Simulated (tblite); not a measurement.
Species: C6H5 (doublet state).
InChI=1S/C6H5/c1-6-4-2-3-5-6/h1-5H

All values are computed: GFN2-xTB (tblite) harmonic vibrations without scaling, gas phase. Against measured fundamentals such values can be off by several per cent, at times by over 20. Open shells enter through the occupations alone, without spin polarisation, and single modes of such species can be off by tens of per cent.

Harmonic wavenumbers (cm⁻¹): 181.9, 310.0, 478.2, 570.1, 643.6, 660.3, 703.5, 778.8, 779.1, 803.7, 840.2, 859.3, 902.8, 1051.3, 1074.3, 1082.2, 1111.2, 1218.4, 1309.4, 1531.9, 1605.1, 1695.6, 3114.3, 3132.1, 3154.7, 3157.3, 3193.2.

A = 8557, B = 4052, C = 2750 MHz; mass 77.039 u (most abundant isotopes); point group Cs, symmetry number 1; spin multiplicity 2.

Zero-point energy?

½Σν̃ = 17971 cm⁻¹ = 214.99 kJ/mol.

What is S at 350 K and 1 bar for an ideal gas of classical rigid rotors and harmonic oscillators?

Translation 166.37, rotation 109.22, vibration 41.57, spin (R ln 2) 5.76: S = 322.9 J/(mol K).

And Cp and H(350 K) − H(0)?

Cp = 106.28 J/(mol K), of which vibrations give 73.02 (their classical limit is 27 R = 224.5); H(350 K) − H(0) = 21.27 kJ/mol without the zero-point energy, 9.63 from vibrations.

What must be added to the electronic energy to get the Gibbs energy at 350 K and 1 bar?

ZPE + [H(350 K) − H(0)] − T·S = 214.99 + 21.27 − 113.02 = 123.24 kJ/mol.

Which modes carry the vibrational entropy at 350 K?

181.9 cm⁻¹: 10.92; 310.0 cm⁻¹: 6.84; 478.2 cm⁻¹: 3.92; 570.1 cm⁻¹: 2.91; 643.6 cm⁻¹: 2.29; 660.3 cm⁻¹: 2.17 J/(mol K); the other 21 give 12.52 together.

How do the functions run with temperature in this model?

| T (K) | S (J/(mol K)) | Cp (J/(mol K)) | H − H(0) (kJ/mol) | G − H(0) (kJ/mol) | ln q(vib) |
| --- | --- | --- | --- | --- | --- |
| 50 | 216.9 | 34.6 | 1.68 | -9.17 | 0.01 |
| 100 | 242.7 | 40.8 | 3.55 | -20.72 | 0.09 |
| 298.15 | 307.1 | 91.5 | 16.14 | -75.42 | 1.23 |
| 373.15 | 329.9 | 112.4 | 23.80 | -99.31 | 1.91 |
| 500 | 367.0 | 140.8 | 39.95 | -143.54 | 3.26 |
| 750 | 431.5 | 176.7 | 80.06 | -243.59 | 6.18 |
| 1000 | 485.6 | 198.7 | 127.18 | -358.42 | 9.07 |

q(vib) and H(0) count from the zero-point level.

Hindered rotation and anharmonicity are outside this model.

The run took 0.22 s of wall time on an Arm Neoverse V1 with one thread, no GPU (shared host). The figure is for the frequency step alone.
